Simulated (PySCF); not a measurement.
Work out the structure from these simulated measurements.

Formula: C4H12P; charge +1.

| Property | Result |
| --- | --- |
| Rotational structure | rotational constants A, B, C: 5.504, 2.660, 2.011 GHz [GFN2-xTB] |
| UV, strongest line | among the 8 lowest singlet transitions: S8 at 10.37 eV (120 nm, f = 0.032) [TDDFT CAM-B3LYP/def2-SVPD] |
| 13C NMR | chemical shifts (computed TMS as zero) by class: 20.4 (1 C), 9.3 (1 C), 5.9 (2 C) ppm [GIAO PBE0/pcSseg-1] |
| 1H NMR | chemical shifts (computed TMS as zero) by class: 5.46 (1 H), 2.36 (2 H), 2.08 (6 H), 1.63 (3 H) ppm [GIAO PBE0/pcSseg-1] |
| UV, first state | lowest singlet excitation: 9.56 eV (130 nm, f = 0.018) [TDDFT CAM-B3LYP/def2-SVPD] |
| NMR, other nuclei | isotropic shieldings of nuclei other than C and H, by class: 330 (1 P) ppm [GIAO PBE0/pcSseg-1] |
| Triplet | lowest triplet excitation (Tamm–Dancoff): 9.06 eV [TDA CAM-B3LYP/def2-SVPD] |

The electronic properties come from PySCF, for the isolated species, density fitting. Levels stand in brackets. The structure is a single GFN2-xTB conformer in the gas phase; no vibrational or solvent corrections. NMR classes are plain means over equivalent atoms (diastereotopic ones count apart unless rotation or inversion swaps them), as if these changed places fast.

Problem. Give a SMILES that accounts for the data.

Solution. Numbering: `[CH3:1][CH2:2][PH+:3]([CH3:4])[CH3:5]`. 4 carbons fall into 3 classes; from least to most shielded: sp3 carbon bound to phosphorus [C2] (20.4 ppm), methyl carbon [C1] (9.3 ppm), sp3 carbon bound to phosphorus [C4/C5] (5.9 ppm, 2 C, up to 3.3 ppm apart in this geometry). Hydrogen classes from least to most shielded: 1 H on a phosphonium phosphorus, P3 (5.46 ppm), 2 H on an sp3 carbon bound to phosphorus, C2 (2.36 ppm), 6 H on 2 like atoms (sp3 carbon bound to phosphorus), C4/C5 (2.08 ppm), 3 H on a methyl carbon, C1 (1.63 ppm, a mean of values up to 1.1 ppm apart in this geometry). The other shieldings belong to: 330 ppm, phosphonium phosphorus [P3]. S1 is mainly HOMO→LUMO (weight 0.76); the largest Löwdin shares of the orbital it empties are 0.25 on the methyl carbon, 0.20 on an sp3 carbon bound to phosphorus, 0.15 on the phosphonium phosphorus and 0.14 on a methyl hydrogen, of the orbital it fills 0.20 on the phosphonium phosphorus, 0.14 on the P–H hydrogen, 0.13 on an sp3 carbon bound to phosphorus and 0.11 on an sp3 carbon bound to phosphorus. The optimised geometry has point group C1 and is an asymmetric top. Structure: `CC[PH+](C)C`. Computed isomers that give other values at the same levels: `C[P+](C)(C)C` (lowest singlet excitation: 10.41 eV (119 nm, f = 0.249 summed over 3 states within 0.01 eV)); `CCC[PH2+]C` (13C chemical shifts (computed TMS as zero) by class: 24.7 (1 C), 22.0 (1 C), 16.9 (1 C), 1.0 (1 C) ppm). The assignments are read from this structure; whether some other isomer fits the data as well wasn't checked.

Shape of the structure used: `[CH3:1][CH2:2][PH+:3]([CH3:4])[CH3:5]`: C1–C2–P3–C4 59°.

Wall-clock times with 17 atoms in the input: PBE0/pcSseg-1 NMR shielding (2 runs), 8.6 to 16 s each; TDDFT CAM-B3LYP/def2-SVPD (2 runs), 35 to 36 s each. They ran on one thread of Arm Neoverse V1 (where recorded). This isn't a like-for-like benchmark. Some hosts were shared with other jobs.
